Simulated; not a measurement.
# CH5ClSi: molecular dynamics, part 2 of 2

Aim: follow the molecule's vibrations and see whether its bonds hold. The start is relaxed first. Runs: 250 steps of 0.5 fs under a Nosé-Hoover thermostat at 2000 K; 250 steps of 0.25 fs under a Nosé-Hoover thermostat at 2000 K. SMILES of the start: C[SiH2]Cl.

RKS revPBE/6-31G*. The steps go on from the part before.

**11. Frames and traces**

The trajectory, every 18 steps (energies from step 0):

| time (fs) | T (K) | potential energy change (meV/atom) | conserved energy change (meV/atom) |
| --- | --- | --- | --- |
| 0.0 | 2000 | 0.0 | 0.00 |
| 4.5 | 1083 | 89.0 | 0.11 |
| 9.0 | 452 | 150.4 | 0.23 |
| 13.5 | 819 | 114.8 | 0.22 |
| 18.0 | 1228 | 75.2 | 0.15 |
| 22.5 | 1459 | 52.7 | 0.06 |
| 27.0 | 648 | 131.6 | 0.13 |
| 31.5 | 725 | 124.3 | 0.21 |
| 36.0 | 1476 | 51.6 | 0.17 |
| 40.5 | 920 | 105.8 | 0.17 |
| 45.0 | 874 | 110.3 | 0.08 |
| 49.5 | 735 | 124.0 | 0.15 |
| 54.0 | 1090 | 89.8 | 0.17 |
| 58.5 | 1040 | 95.0 | 0.22 |
| 62.5 | 933 | 105.6 | 0.13 |

time (fs), T (K) and a bar:
```
      0.0       2000 ##############################
      2.8       1199 ##############
      5.5        968 ##########
      8.2        457 
     10.8        793 #######
     13.5        819 #######
     16.2       1261 ################
     19.0       1163 ##############
     21.8       1457 ###################
     24.5        946 #########
     27.2        628 ###
     30.0        464 
     32.5       1065 ############
     35.2       1497 ####################
     38.0       1404 ##################
     40.8        872 ########
     43.5        825 #######
     46.2        681 ####
     49.0        715 #####
     51.8        851 ########
     54.2       1138 #############
     57.0       1226 ###############
     59.8       1142 #############
     62.5        933 #########
```

**12. Positions and forces**

Extended XYZ, with forces in eV/Å:

```xyz
8
time_fs=7.8 T=521 dE=1.1490
Si   -0.015    0.024    0.015    1.521   -0.485   -1.295
Cl   -0.058   -0.269    2.099    0.020   -0.064   -0.305
C     1.796   -0.008   -0.701    0.534   -1.819    3.121
H     2.451   -0.986   -0.324   -1.405    2.624   -0.259
H     2.105    0.066   -1.709   -0.481    0.141   -1.929
H     2.023    0.978   -0.254    1.368   -0.342    0.300
H    -0.263    1.540   -0.153   -0.754   -0.895   -0.118
H    -0.575   -1.218   -0.704   -0.803    0.840    0.486
8
time_fs=15.5 T=1151 dE=0.6603
Si    0.000    0.019    0.007    1.577   -0.202   -0.163
Cl   -0.069   -0.275    2.111    0.126   -0.126   -0.444
C     1.805   -0.013   -0.726    0.090    2.064   -0.205
H     2.475   -0.577   -0.110    0.594   -1.811   -0.085
H     2.003   -0.038   -1.884   -0.466   -0.264    2.069
H     2.230    0.968   -0.325   -0.651   -0.112   -0.926
H    -0.272    1.466   -0.106   -0.858    0.204   -0.264
H    -0.806   -1.062   -0.636   -0.411    0.247    0.018
8
time_fs=23.5 T=1259 dE=0.5777
Si    0.041    0.012   -0.005   -2.083    1.577    0.668
Cl   -0.078   -0.282    2.116    0.301   -0.087   -0.560
C     1.828    0.029   -0.685   -1.843   -0.073   -2.449
H     2.439   -0.659   -0.178    1.160   -1.208    0.876
H     1.717   -0.332   -1.780    0.352    0.445    1.238
H     2.291    1.023   -0.711   -0.167    0.190    0.192
H    -0.659    1.400   -0.186    0.858   -0.492    0.068
H    -1.246   -0.726   -0.521    1.421   -0.351   -0.034
8
time_fs=31.2 T=656 dE=1.0478
Si    0.053    0.034    0.000   -0.643    0.655    1.621
Cl   -0.082   -0.291    2.111    0.210    0.048   -0.476
C     1.817    0.046   -0.669    0.197   -2.927    1.268
H     2.500   -0.849   -0.258   -0.791    2.556   -0.001
H     1.588   -0.487   -1.549   -0.413   -0.575   -2.393
H     2.198    1.008   -0.987    0.681    0.399    0.465
H    -0.722    1.255   -0.261    0.377    1.143    0.011
H    -1.109   -0.724   -0.508    0.382   -1.299   -0.495
8
time_fs=39.0 T=1237 dE=0.5997
Si    0.046    0.070    0.030   -0.547   -0.561   -0.424
Cl   -0.083   -0.298    2.100   -0.001    0.196   -0.169
C     1.770   -0.018   -0.695    1.768    0.512   -0.334
H     2.641   -0.433   -0.050   -1.540   -0.399   -1.070
H     1.504   -0.534   -1.681    1.082    0.008    0.987
H     2.260    0.956   -0.985   -0.846   -0.198    0.110
H    -0.530    1.482   -0.299   -0.033   -1.004    0.228
H    -0.614   -1.226   -0.663    0.117    1.447    0.673
8
time_fs=47.0 T=614 dE=1.0859
Si    0.036    0.092    0.058    1.577   -1.043   -0.593
Cl   -0.084   -0.303    2.085    0.002    0.222    0.445
C     1.758   -0.049   -0.728   -1.263    1.841   -3.150
H     2.438   -0.388   -0.057    2.649   -1.407    2.450
H     1.845   -0.716   -1.687   -0.489    1.115    1.513
H     2.066    0.998   -0.970    0.286   -0.429   -0.258
H    -0.414    1.449   -0.265   -0.826    0.283   -0.084
H    -0.218   -1.193   -0.574   -1.937   -0.581   -0.323
8
time_fs=54.8 T=1235 dE=0.6059
Si    0.050    0.091    0.069   -1.185   -1.635   -2.290
Cl   -0.085   -0.304    2.078    0.263    0.152    0.796
C     1.780   -0.026   -0.754    0.302   -0.292    3.189
H     2.444   -0.494    0.074   -0.392    1.370   -0.746
H     1.976   -0.748   -1.501   -0.602   -0.936   -1.626
H     2.051    0.969   -1.075    0.809    0.509   -0.018
H    -0.666    1.426   -0.236    0.386   -0.639    0.204
H    -0.729   -1.199   -0.541    0.419    1.472    0.492
8
time_fs=62.5 T=933 dE=0.8447
Si    0.048    0.065    0.043   -1.549   -0.008   -0.368
Cl   -0.081   -0.303    2.083    0.484   -0.064    0.539
C     1.808   -0.005   -0.730    1.368    0.289    2.310
H     2.568   -0.210    0.197   -1.606   -0.383   -2.105
H     1.765   -0.756   -1.523    0.543   -0.534    0.092
H     2.297    0.903   -1.147   -0.882    0.106   -0.035
H    -0.823    1.242   -0.135    0.467    1.099   -0.075
H    -1.153   -0.792   -0.412    1.175   -0.506   -0.357
```

On run 2: Against a set 2000 K the second half averages 1035 K with a spread of 269 K; 95 meV/atom has gone into potential energy, and a thermostat that acts over some 300 fs has not made it up in 62 fs. The conserved energy strays from its start by at most 0.24 meV/atom, 0.2 % of the mean kinetic energy, which is good for a step of 0.25 fs. The bonds all hold.

**13. What came out**

This closing draws on all 2 parts.

```
                                     quantity                                     value
                      relaxation of the start                   6 moves, 0.100 eV lower
                                run 1: length                       250 steps of 0.5 fs
      run 1: temperature, first and last step                            2000 and 974 K
              run 1: temperature, second half           mean 1849 K, from 463 to 4478 K
         run 1: potential energy, second half  +159 meV/atom from this run's first step
run 1: largest change of the conserved energy                             2.98 meV/atom
                run 1: bonds formed or broken                                         0
                                run 2: length                      250 steps of 0.25 fs
      run 2: temperature, first and last step                            2000 and 933 K
              run 2: temperature, second half           mean 1035 K, from 613 to 1509 K
         run 2: potential energy, second half   +95 meV/atom from this run's first step
run 2: largest change of the conserved energy                             0.24 meV/atom
                run 2: bonds formed or broken                                         0
```

Mean temperatures of the second halves: 1849 K, 1035 K. No bond formed or broke in any run. Averages from a run of 62 fs with 8 atoms are rough. The nuclei move classically, without zero-point motion, which matters most for hydrogen.

Wall-clock times with 8 atoms in the input: revPBE/6-31G* relaxation, 12 s; revPBE/6-31G* dynamics (2 runs), 5.8 min each. They ran on one thread of Arm Neoverse V2. Launch command: `dft run input.yaml --threads 1 --pin off --max-ram 2048MiB --backend cpu --events-out ev --progress --plain --runs-dir out`. The times give a sense of scale, and aren't a controlled comparison. The hosts were shared, so the times are rough. The program was a development build.
